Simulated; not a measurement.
in.yaml

```yaml
crystal:
  periodic: [false, false, false]
  atoms:
    - {symbol: F, position_ang: [0.000000, 0.000000, 0.000000]}
    - {symbol: Ga, position_ang: [0.000000, 0.000000, 1.763700]}
basis:
  gaussian: {orbitals: cc-pVDZ}
total_charge: 1
magnetization: {spin_polarized: true, initial_magnetization: 3}
correlation: {method: ccsd_t, electrons: outside_noble_gas}
```

```sh
$ dft run in.yaml --threads 1 --pin off --events-out ev --progress --plain --max-ram 2393MiB
```

Roughly how long does this take on 1 thread of Arm Neoverse V1, shared host, and how much host memory?

6 s wall and 0.29 GiB.

```
458 factors; integrals over basis functions are off by at most 9.0e-4 eV
mean field evaluation 1: about -55024.0390 eV, gradient 2.0e1 eV
mean field evaluation 2: about -55024.1091 eV, gradient 1.9e1 eV
mean field evaluation 4: about -55025.7824 eV, gradient 1.8e0 eV
mean field evaluation 8: about -55025.8389 eV, gradient 1.6e-1 eV
mean field evaluation 16: about -55025.8392 eV, gradient 1.4e-6 eV
mean field evaluation 32: about -55024.0546 eV, gradient 2.0e1 eV
mean field evaluation 64: about -55023.5304 eV, gradient 1.9e1 eV
mean field evaluation 96: about -55024.6696 eV, gradient 9.8e-6 eV
mean field evaluation 128: about -55024.7686 eV, gradient 1.2e0 eV
mean field evaluation 160: about -55025.8392 eV, gradient 3.4e-5 eV
mean field evaluation 192: about -55025.9988 eV, gradient 7.1e-7 eV
mean field evaluation 224: about -55025.8400 eV, gradient 3.6e-1 eV
mean field evaluation 256: about -55023.0663 eV, gradient 3.1e0 eV
mean field evaluation 288: about -55025.9987 eV, gradient 3.3e-2 eV
mean field evaluation 320: about -55024.6693 eV, gradient 1.4e-1 eV
mean field evaluation 352: about -55023.1676 eV, gradient 5.8e-1 eV
mean field evaluation 384: about -55025.8390 eV, gradient 1.9e-1 eV
mean field evaluation 416: about -55024.6692 eV, gradient 1.9e-1 eV
mean field evaluation 448: about -55021.7686 eV, gradient 2.2e1 eV
mean field evaluation 480: about -55025.9702 eV, gradient 1.5e0 eV
mean field evaluation 512: about -55022.2695 eV, gradient 1.2e1 eV
mean field evaluation 544: about -55021.9122 eV, gradient 7.6e-4 eV
mean field -55025.99880104 eV, -2022.1681579767 hartree, gradient 7.1e-7 eV, S^2 3.754389; 16 other end points of the search recorded, 0 dependent functions left out
determinant -55025.99880104 eV, -2022.1681579767 hartree, with singles and doubles -55030.42412000 eV, -2022.3307854487 hartree
determinant -55025.83919477 eV, -2022.1622925544 hartree, with singles and doubles -55030.25338209 eV, -2022.3245109465 hartree
determinant -55024.66957224 eV, -2022.1193097192 hartree, with singles and doubles -55029.04703665 eV, -2022.2801785690 hartree
determinant -55023.17205262 eV, -2022.0642768884 hartree, with singles and doubles -55027.74715244 eV, -2022.2324087053 hartree
determinant -55025.99880104 eV, -2022.1681579767 hartree, with singles and doubles -55030.42729334 eV, -2022.3309020671 hartree
determinant -55025.83919477 eV, -2022.1622925544 hartree, with singles and doubles -55030.25499891 eV, -2022.3245703633 hartree
15 core orbitals not correlated, not the lowest: weight in the atoms' cores, before any rotation towards them, 0.966 or more for the frozen orbitals, at most 0.030 for the correlated occupied ones
reference -55025.99880104 eV, -2022.1681579767 hartree; 6, 3 occupied and 20, 23 virtual orbitals, 458 factors
second order -4.06664873 eV of doubles, -0.00000000 eV of singles
cycle   1  -4.42849291 eV  change   -6.1e-7 eV  update   2.3e-6
perturbative correction -0.05237782 eV, -0.0019248492 hartree
Total energy: -55030.47967177 eV, -2022.3328269386 hartree
```
